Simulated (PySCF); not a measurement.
**One shape, several levels: doublet [BN2H5]−**

Aim: a comparison of 6 runs (U-revPBE/6-311+G**, UB3LYP/6-311+G**, UBLYP/6-311+G**, UM06-L/6-311+G**, UPBE0/6-311+G**, UCCSD(T)/6-311+G**) of doublet [BN2H5]−. Input form: a Python script.

The calculation is run with PySCF 2.14.0.

## (1) The molecule

[BN2H5]− has 8 atoms, charge -1, and is taken as a doublet. SMILES of the parent species: `NBN`. Geometry: relaxed at PBE0-D4/def2-TZVP. That shape belongs to the parent species and isn't relaxed for this state.

Bond lengths: N1–B2 1.409 Å, B2–N3 1.409 Å, N1–H4 1.005 Å, N1–H5 1.002 Å, B2–H6 1.200 Å, N3–H7 1.003 Å, N3–H8 1.005 Å. Angles: N1–B2–N3 122.9°, N1–B2–H6 118.5°, N3–B2–H6 118.5°, B2–N1–H4 124.5°, B2–N1–H5 121.9°, B2–N3–H7 121.9°, B2–N3–H8 124.5°, H4–N1–H5 113.6°, H7–N3–H8 113.6°.

## (2) The energy at U-revPBE/6-311+G(d,p) (run 1)

job.py

```python
from pyscf import gto, dft

molecule = gto.Mole()
molecule.atom = [
    ('N', (-0.971000, 0.516500, -0.581100)),
    ('B', (0.194200, 0.386600, 0.200500)),
    ('N', (0.848200, -0.845200, 0.401400)),
    ('H', (-1.426800, -0.244500, -1.053400)),
    ('H', (-1.423900, 1.400900, -0.713700)),
    ('H', (0.649700, 1.368600, 0.718000)),
    ('H', (1.676700, -0.919800, 0.960900)),
    ('H', (0.545000, -1.720300, 0.011600)),
]
molecule.max_memory = 1860
molecule.verbose = 3
molecule.basis = '6-311+g**'
molecule.charge = -1
molecule.spin = 1
molecule.build()

mf = dft.UKS(molecule)
mf.xc = 'revpbe'
mf.grids.level = 5
mf.conv_tol = 1e-10
mf.kernel()
if not mf.converged:
    mf = mf.newton().run(mf.mo_coeff, mf.mo_occ)

etot = mf.e_tot
print('E(%s) = %.9f' % ('REVPBE', etot))
```

Run with:

```sh
$ OMP_NUM_THREADS=1 python job.py
```

The log of the run:

```text
WARN: HOMO -0.0488333512271737 >= LUMO -0.0488333512271772

converged SCF energy = -137.411878670606  <S^2> = 0.75007067  2S+1 = 2.0000707
E(REVPBE) = -137.411878671
```

It took 50 s on 1 thread of Arm Neoverse N1, shared host; peak memory 0.5 GiB.

## (3) A single-point energy at UB3LYP/6-311+G(d,p) (run 2)

job.py

```python
from pyscf import gto, dft

system = gto.M(
    atom='''
N     -1.834924     0.976044    -1.098120
B      0.366985     0.730568     0.378890
N      1.602866    -1.597197     0.758536
H     -2.696261    -0.462038    -1.990637
H     -2.690781     2.647317    -1.348698
H      1.227755     2.586279     1.356823
H      3.168504    -1.738170     1.815838
H      1.029901    -3.250896     0.021921
''',
    verbose=4,
    spin=1,
    max_memory=1860,
    charge=-1,
    unit='bohr',
    basis='6-311+g**',
)

mf = dft.UKS(system)
mf.xc = 'b3lyp'
mf.grids.level = 5
mf.conv_tol = 1e-10
mf.kernel()
if not mf.converged:
    mf = mf.newton().run(mf.mo_coeff, mf.mo_occ)

etot = mf.e_tot
print('E = %.10f Eh' % etot)
```

Run with:

```sh
$ OMP_NUM_THREADS=1 python job.py
```

The log of the run:

```text
PySCF version 2.14.0

[... 57 lines left out ...]
WARN: HOMO -0.0265855125246785 >= LUMO -0.0265855125246796
[... 5 lines left out ...]
WARN: HOMO 0.153585276920574 >= LUMO 0.152510555329863
[... 50 lines left out ...]
converged SCF energy = -137.467434666127  <S^2> = 0.75007954  2S+1 = 2.0000795
E = -137.4674346661 Eh
```

Wall time 52 s (1 thread of Arm Neoverse N1, shared host); peak memory 0.5 GiB.

## (4) A single-point energy at UBLYP/6-311+G(d,p) (run 3)

job.py

```python
from pyscf import gto, dft

molecule = gto.M(
    atom='''
N     -0.971000     0.516500    -0.581100
B      0.194200     0.386600     0.200500
N      0.848200    -0.845200     0.401400
H     -1.426800    -0.244500    -1.053400
H     -1.423900     1.400900    -0.713700
H      0.649700     1.368600     0.718000
H      1.676700    -0.919800     0.960900
H      0.545000    -1.720300     0.011600
''',
    verbose=4,
    max_memory=1860,
    charge=-1,
    spin=1,
    basis='6-311+g**',
)

mf = dft.UKS(molecule, xc='blyp')
mf.conv_tol = 1e-10
mf.grids.level = 5
mf.kernel()
if not mf.converged:
    mf = mf.newton().run(mf.mo_coeff, mf.mo_occ)

e_final = mf.e_tot
print('E(%s) = %.9f' % ('BLYP', e_final))
```

Run with:

```sh
$ OMP_NUM_THREADS=1 python job.py
```

The log of the run:

```text
PySCF version 2.14.0

[... 59 lines left out ...]
WARN: HOMO -0.0459404104340724 >= LUMO -0.0459404104340706
[... 5 lines left out ...]
WARN: HOMO 0.166446571045425 >= LUMO 0.165055061965717
[... 5 lines left out ...]
WARN: HOMO 0.103638846075651 >= LUMO 0.104084043822738
[... 50 lines left out ...]
converged SCF energy = -137.400814556737  <S^2> = 0.75006527  2S+1 = 2.0000653
E(BLYP) = -137.400814557
```

It took 52 s on 1 thread of Arm Neoverse N1, shared host; peak memory 0.49 GiB.

Runs 4 to 5 aren't shown in full; the table further down has their settings and results.

## (5) The energy at UCCSD(T)/6-311+G(d,p) (run 6)

calc.py

```python
from pyscf import gto, scf, cc

mol = gto.M(
    atom=[
    ('N', (-0.971000, 0.516500, -0.581100)),
    ('B', (0.194200, 0.386600, 0.200500)),
    ('N', (0.848200, -0.845200, 0.401400)),
    ('H', (-1.426800, -0.244500, -1.053400)),
    ('H', (-1.423900, 1.400900, -0.713700)),
    ('H', (0.649700, 1.368600, 0.718000)),
    ('H', (1.676700, -0.919800, 0.960900)),
    ('H', (0.545000, -1.720300, 0.011600)),
],
    verbose=3,
    basis='6-311+g**',
    spin=1,
    charge=-1,
    max_memory=1860,
)

hf = scf.UHF(mol)
hf.conv_tol = 1e-10
hf.kernel()
if not hf.converged:
    hf = hf.newton().run(hf.mo_coeff, hf.mo_occ)

mycc = cc.CCSD(hf, frozen=3)
mycc.kernel()
e_t = mycc.ccsd_t()
etot = mycc.e_tot + e_t
print('E(%s) = %.9f' % ('CCSD(T)', etot))
```

Run with:

```sh
$ OMP_NUM_THREADS=1 python calc.py
```

The log of the run:

```text
converged SCF energy = -136.568216991975  <S^2> = 0.75048783  2S+1 = 2.0004878
E(UCCSD) = -137.0661906303053  E_corr = -0.4979736383301486
UCCSD(T) correction = -0.0167032969829426
E(CCSD(T)) = -137.082893927
```

Run time: 5.5 min. Hardware: 1 thread of Arm Neoverse N1, shared host; peak memory 3.3 GiB.

## (6) Overview of the runs

```
run               level  integration grid  frozen core orbitals  energy (Eh)  HOMO energy (eV)  LUMO energy (eV)   ⟨S²⟩  wall time
  1  U-revPBE/6-311+G**                 5                     –  -137.411879              2.34              2.74  0.750       50 s
  2    UB3LYP/6-311+G**                 5                     –  -137.467435              2.13              3.02  0.750       52 s
  3     UBLYP/6-311+G**                 5                     –  -137.400815              2.49              2.83  0.750       52 s
  4    UM06-L/6-311+G**                 5                     –  -137.413061              2.58              3.15  0.751    3.2 min
  5     UPBE0/6-311+G**                 5                     –  -137.286544              2.03              3.10  0.750       51 s
  6  UCCSD(T)/6-311+G**                 –                     3  -137.082894              1.43              4.39  0.750    5.5 min
```

## (7) Outcome

| quantity | value |
| --- | --- |
| run 6: total energy | -137.08289 Eh |
| run 6: HOMO energy (Hartree–Fock orbitals) (highest over α and β) | 1.43 eV |
| run 6: LUMO energy (Hartree–Fock orbitals) (lowest over α and β) | 4.39 eV |
| run 6: correlation energy (3 core orbitals frozen) | -514.7 mEh |
| run 6: (T) correction | -16.70 mEh |
| run 6: ⟨S²⟩ of the reference determinant | 0.750 |
| run 6: T1 diagnostic | 0.022 |

**Reading.** Totals of different functionals can't be ranked against each other. In runs 1, 2, 3, 4, 5, 6 the HOMO lies above zero, so the outermost electron may be held by the basis alone. All runs together took 12 min, the longest 5.5 min.
